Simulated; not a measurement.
Reaction (substitution at a C–F bond): `F[C@@H]1O[C@H]1F` + HCl → `F[C@H]1O[C@@H]1Cl` + H–F

Calculated with an electronic-structure code (gas phase, PBE0-D4/def2-TZVP geometries, no zero-point term in ΔE). CCSD(T)/CBS adds triple-zeta CCSD(T) − MP2 to the extrapolated MP2 energy (def2 sets, frozen cores). This one scheme is used for every species. DFT in def2-TZVPP. B3LYP here is the variant with VWN-RPA as its local correlation; programs differ in this. HSE06 is defined as in plane-wave codes.

`F[C@@H]1O[C@H]1F`:

Z-matrix (Å, degrees):
```
C
O 1 1.395
C 1 1.447 2 58.8
F 1 1.344 2 115.3 3 -111.2
H 1 1.086 2 116.8 3 114.1
F 3 1.344 1 120.1 2 103.1
H 3 1.086 1 123.1 2 -103.5
```

HCl:

Cartesian coordinates in Å:
```
Cl 0.103 0.008 -0.631
H -0.103 -0.008 0.631
```

`F[C@H]1O[C@@H]1Cl`:

Cartesian coordinates in Å:
```
F -0.862 -1.359 -0.939
C -0.531 -0.127 -0.518
O -0.855 0.157 0.801
C 0.510 0.036 0.476
Cl 1.478 1.485 0.548
H -0.763 0.631 -1.261
H 1.023 -0.823 0.893
```

H–F:

```xyz
2

F     0.082    0.339   -0.300
H    -0.082   -0.339    0.300
```

Is it downhill or uphill in electronic energy at CCSD(T)/CBS, and by how much? (Estimate.)

Computed: Downhill: ΔE = -1.6 kcal/mol.

What do these levels give: BLYP-D4, PBE0-D4, B3LYP-D4, ωB97M-V, B2PLYP, PBE-QIDH, revPBE, HSE06, BHLYP, CAM-B3LYP, MP2/def2-SVP, HF/def2-TZVPP? (Best estimate.)

Computed: BLYP-D4 0.2, PBE0-D4 -0.2, B3LYP-D4 0.6, ωB97M-V 0.8, B2PLYP 0.5, PBE-QIDH -0.5, revPBE 0.3, HSE06 0.4, BHLYP 2.5, CAM-B3LYP 2.7, MP2/def2-SVP 2.6, HF/def2-TZVPP 4.4 kcal/mol.

Largest T1 diagnostic among the species: 0.013.

Leaving LDA and LC-ωPBE aside and taking each functional with its dispersion term where it has one, the values, not all of them listed here, spread over 3.4 kcal/mol, from revPBE-D4 to CAM-B3LYP-D4. At CCSD(T), def2-SVP lies +6.2 kcal/mol from the extrapolated value and def2-TZVPP +1.5 kcal/mol.

Wall times of runs on species here (2 to 7 atoms): revPBE-D4/def2-TZVPP single point (4 runs), 0.15 to 1.6 s each; PBE-D4/def2-TZVPP single point (4 runs), 0.2 to 1.9 s each; CAM-B3LYP-D4/def2-TZVPP single point (4 runs), 0.2 to 2.7 s each; B97M-V/def2-TZVPP single point (4 runs), 0.45 to 7 s each; PBE0-D4/def2-TZVP relaxation (4 runs), 0.65 to 23 s each; PBE0-D4/def2-TZVP vibrational analysis (4 runs), 1.2 to 95 s each. They ran on 2 to 4 threads of Intel Xeon Platinum 8375C or Intel Xeon Platinum 8488C (where recorded). Some hosts were shared, so the times are rough. The program was a development build.
